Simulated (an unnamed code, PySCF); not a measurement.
Diamond-structure Si: smallest direct gap on the k points sampled by level of theory

No measured gap is used here.

```tsv
level (code)	value (eV)	cell (Å³/atom)
LDA (unnamed code)	…	20.01
PBE (unnamed code)	2.56	20.01
r²SCAN+rVV10 (unnamed code)	2.73	20.07
HSE06 (unnamed code)	3.31	20.01
Hartree–Fock (unnamed code)	9.04	20.01
G0W0@Hartree–Fock (PySCF)	5.03 ± 0.08	20.01
G0W0@r²SCAN (unnamed code)	…	20.01
```

Some entries are withheld; supply them.


- LDA (unnamed code), value (eV): 2.53
- G0W0@r²SCAN (unnamed code), value (eV): 3.38

At these levels the smallest gap is indirect and lower: LDA 0.47, PBE 0.57, r²SCAN+rVV10 0.73, HSE06 1.12, Hartree–Fock 6.34, G0W0@Hartree–Fock 2.63, G0W0@r²SCAN 1.29 eV. Computed values are for a static lattice.  A ± on a computed value is a rough bar: the spread of its extrapolation, a floor set from checks against published values, or a statistical error. Values are at the measured cell; r²SCAN+rVV10 at the level's own relaxed cell. Cutoffs and k meshes differ between the levels. The unnamed code's density-functional and Hartree–Fock values are scalar-relativistic unless marked +SOC, with PAW data made under PBE.
